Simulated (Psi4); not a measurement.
**BHLYP/6-311+G(d,p) run of BN2H5 (SMILES NBN)**

Aim: the vertical electron affinity of BN2H5 at BHLYP/6-311+G**, from 2 runs. 

The results are computed with Psi4 1.11.

2 further runs of the same task are left out: 2 set aside as unsound or not needed.

### 1 The structure to begin with

BN2H5 has 8 atoms, charge 0, and is taken as a singlet. As SMILES, `NBN`. Geometry: relaxed at PBE0-D4/def2-TZVP.

Bond lengths: N1–B2 1.409 Å, B2–N3 1.409 Å, N1–H4 1.005 Å, N1–H5 1.002 Å, B2–H6 1.200 Å, N3–H7 1.003 Å, N3–H8 1.005 Å. Angles: N1–B2–N3 122.9°, N1–B2–H6 118.5°, N3–B2–H6 118.5°, B2–N1–H4 124.5°, B2–N1–H5 121.9°, B2–N3–H7 121.9°, B2–N3–H8 124.5°, H4–N1–H5 113.6°, H7–N3–H8 113.6°.

### 2 Energy and forces at BHLYP/6-311+G(d,p)

Input file bh5n2.xyz:

```xyz
8
BH5N2
N     -0.971000     0.516500    -0.581100
B      0.194200     0.386600     0.200500
N      0.848200    -0.845200     0.401400
H     -1.426800    -0.244500    -1.053400
H     -1.423900     1.400900    -0.713700
H      0.649700     1.368600     0.718000
H      1.676700    -0.919800     0.960900
H      0.545000    -1.720300     0.011600
```

Input file job.py:

```python
import psi4

psi4.set_memory('1600 MB')
psi4.set_num_threads(1)
psi4.core.set_output_file('output.dat', False)

with open('bh5n2.xyz') as f:
    atoms = ''.join(f.readlines()[2:])
molecule = psi4.geometry('0 1\n' + atoms + 'symmetry c1\nno_reorient\nno_com')

psi4.set_options({
    'basis': '6-311+G**',
    'puream': True,
    'e_convergence': 1e-09,
    'd_convergence': 1e-08,
    'scf_type': 'pk',
    'dft_radial_points': 99,
    'dft_spherical_points': 590,
})

E, wfn = psi4.gradient('bhhlyp', molecule=molecule, return_wfn=True)
psi4.oeprop(wfn, 'WIBERG_LOWDIN_INDICES', 'QUADRUPOLE', 'MAYER_INDICES', title='BHHLYP')
print('gradient / Eh bohr^-1')
print(E.np.round(6))
print(f'energy = {wfn.energy():.10f} Eh')
```

Command:

```bash
$ python job.py
```

output.dat:

```text
[...]
  Running in c1 symmetry.
[...]
  Nuclear repulsion =   68.852594815844668
[...]
  Multiplicity = 1
[...]
  Nalpha       = 12
  Nbeta        = 12
[...]
    Number of basis functions: 96
[...]
   @RKS iter   1:  -137.05313164634640   -4.69402e-01   9.63892e-03 ADIIS/DIIS
[...]
   @RKS iter  11:  -137.41287090806105   -1.81899e-12   1.34153e-09 DIIS
[...]
    Orbital Energies [Eh]
    ---------------------
    Doubly Occupied:
       1A    -14.769578     2A    -14.769566     3A     -7.061698
       4A     -0.985134     5A     -0.952187     6A     -0.604162
       7A     -0.586143     8A     -0.558998     9A     -0.496707
      10A     -0.398457    11A     -0.376530    12A     -0.301935
[...]
  @RKS Final Energy:  -137.41287090806105
   => Energetics <=
    Nuclear Repulsion Energy =             68.8525948158446681
    One-Electron Energy =                -321.4068372479296727
    Two-Electron Energy =                 125.4277758433035501
    DFT Exchange-Correlation Energy =     -10.2864043192795869
    Empirical Dispersion Energy =           0.0000000000000000
    VV10 Nonlocal Energy =                  0.0000000000000000
    Total Energy =                       -137.4128709080610520
[...]
  -Total Gradient:
     Atom            X                  Y                   Z
    ------   -----------------  -----------------  -----------------
       1        0.003724762578    -0.000499267812     0.002480675171
       2       -0.001317576601    -0.002884439567    -0.001510386253
       3       -0.002251862168     0.003795770778    -0.000784940960
       4       -0.002685154781    -0.004123326832    -0.002708308835
       5       -0.002412121171     0.004704013972    -0.000706263933
       6        0.001981180473     0.004279427633     0.002254078156
       7        0.004465395776    -0.000396190195     0.003018003639
       8       -0.001504716046    -0.004876184427    -0.002042960734
[...]
 Multipole Moments:
 ------------------------------------------------------------------------------------
     Multipole            Electronic (a.u.)      Nuclear  (a.u.)        Total (a.u.)
 ------------------------------------------------------------------------------------
 L = 1.  Multiply by 2.5417464519 to convert [e a0] to [Debye]
 Dipole X            :         -0.4408461            0.2496328           -0.1912133
 Dipole Y            :          0.5005677           -0.9127377           -0.4121700
 Dipole Z            :          0.4103501           -0.6273891           -0.2170390
 Magnitude           :                                                    0.5035400
 L = 2.  Multiply by 1.3450342976 to convert [e a0^2] to [Debye ang]
 Quadrupole XX       :        -82.2811475           69.3438843          -12.9372632
 Quadrupole XY       :         39.2759140          -40.6746213           -1.3987074
[...]
```

Standard output:

```text
gradient / Eh bohr^-1
[[ 0.003725 -0.000499  0.002481]
 [-0.001318 -0.002884 -0.00151 ]
 [-0.002252  0.003796 -0.000785]
 [-0.002685 -0.004123 -0.002708]
 [-0.002412  0.004704 -0.000706]
 [ 0.001981  0.004279  0.002254]
 [ 0.004465 -0.000396  0.003018]
 [-0.001505 -0.004876 -0.002043]]
energy = -137.4128709081 Eh
```

Wall time 17 s (1 thread of Intel Xeon 6975P-C (Granite Rapids), shared host); peak memory 0.75 GiB.

### 3 The doublet anion: the energy at UBHLYP/6-311+G(d,p)

Input file input.inp:

```
memory 1.6 GB

molecule m {
  -1 2
  N     -1.83492407     0.97604354    -1.09811985
  B      0.36698481     0.73056812     0.37889009
  N      1.60286570    -1.59719652     0.75853607
  H     -2.69626123    -0.46203804    -1.99063750
  H     -2.69078103     2.64731733    -1.34869754
  H      1.22775506     2.58627917     1.35682336
  H      3.16850379    -1.73817009     1.81583783
  H      1.02990074    -3.25089585     0.02192082
  units au
  symmetry c1
  no_reorient
  no_com
}

set {
  basis 6-311+G**
  reference uks
  puream true
  e_convergence 1e-09
  d_convergence 1e-08
  scf_type pk
  dft_radial_points 99
  dft_spherical_points 590
  maxiter 200
}

e, wfn = energy('bhhlyp', return_wfn=True)
oeprop(wfn, 'DIPOLE', 'QUADRUPOLE', 'LOWDIN_CHARGES')
print_variables()
```

Command:

```bash
$ psi4 -i input.inp -o input.out -n 1
```

input.out:

```text
[...]
  Running in c1 symmetry.
[...]
  Nuclear repulsion =   68.852594849825280
[...]
  Multiplicity = 2
[...]
  Nalpha       = 13
  Nbeta        = 12
[...]
    Number of basis functions: 96
[...]
   @UKS iter   1:  -136.65521382461225   -7.14843e-02   1.16530e-02 ADIIS/DIIS
[...]
   @UKS iter  15:  -137.37041342357583   -1.82183e-11   6.04089e-09 DIIS
[...]
   @S^2 Observed:                7.501284318E-01
[...]
    Orbital Energies [Eh]
    ---------------------
    Alpha Occupied:
       1A    -14.616913     2A    -14.616901     3A     -6.915232
       4A     -0.833595     5A     -0.801168     6A     -0.454631
       7A     -0.434476     8A     -0.405883     9A     -0.346521
      10A     -0.257975    11A     -0.224971    12A     -0.149252
      13A      0.069827
    Alpha Virtual:
      14A      0.131370    15A      0.146384    16A      0.152434
      17A      0.233058    18A      0.241017    19A      0.254265
      20A      0.275182    21A      0.283251    22A      0.296282
      23A      0.301958    24A      0.324858    25A      0.336252
[...]
  @UKS Final Energy:  -137.37041342357583
   => Energetics <=
    Nuclear Repulsion Energy =             68.8525948498252802
    One-Electron Energy =                -324.9805607370183225
    Two-Electron Energy =                 129.0932790961796570
    DFT Exchange-Correlation Energy =     -10.3357266325624426
    Empirical Dispersion Energy =           0.0000000000000000
    VV10 Nonlocal Energy =                  0.0000000000000000
    Total Energy =                       -137.3704134235758545
[...]
 Multipole Moments:
 ------------------------------------------------------------------------------------
     Multipole            Electronic (a.u.)      Nuclear  (a.u.)        Total (a.u.)
 ------------------------------------------------------------------------------------
 L = 1.  Multiply by 2.5417464519 to convert [e a0] to [Debye]
 Dipole X            :          0.3332629            0.2496328            0.5828957
 Dipole Y            :          2.2300045           -0.9127377            1.3172668
 Dipole Z            :          1.3273983           -0.6273890            0.7000092
 Magnitude           :                                                    1.6015530
 L = 2.  Multiply by 1.3450342976 to convert [e a0^2] to [Debye ang]
 Quadrupole XX       :        -99.0352672           69.3438843          -29.6913829
 Quadrupole XY       :         39.0258881          -40.6746213           -1.6487332
[...]
```

Run time: 24 s. Hardware: 1 thread of Intel Xeon 6975P-C (Granite Rapids), shared host; peak memory 0.77 GiB.

### 4 Summary of results

Level: BHLYP/6-311+G**.

| quantity | value |
| --- | --- |
| singlet BN2H5: total energy | -137.41287 Eh |
| singlet BN2H5: dipole moment | 1.28 D |
| singlet BN2H5: HOMO energy | -8.22 eV |
| singlet BN2H5: LUMO energy | 0.48 eV |
| singlet BN2H5: HOMO–LUMO gap | 8.70 eV |
| singlet BN2H5: largest force on an atom | 0.289 eV/Å |
| doublet anion: total energy | -137.37041 Eh |
| doublet anion: HOMO energy (highest over α and β) | 1.90 eV |
| doublet anion: LUMO energy (lowest over α and β) | 3.57 eV |
| doublet anion: ⟨S²⟩ | 0.750 |
| vertical electron affinity (to the doublet anion) | -1.155 eV |

In words: The anion lies 1.16 eV (27 kcal/mol) above the neutral: the electron isn't bound at this level, and such a value depends on the basis. The largest force (singlet BN2H5) is 0.29 eV/Å: the shape isn't a stationary point for this species at this level. The HOMO (doublet anion) lies at positive energy, 1.90 eV; only total energies tell whether the electron is bound.
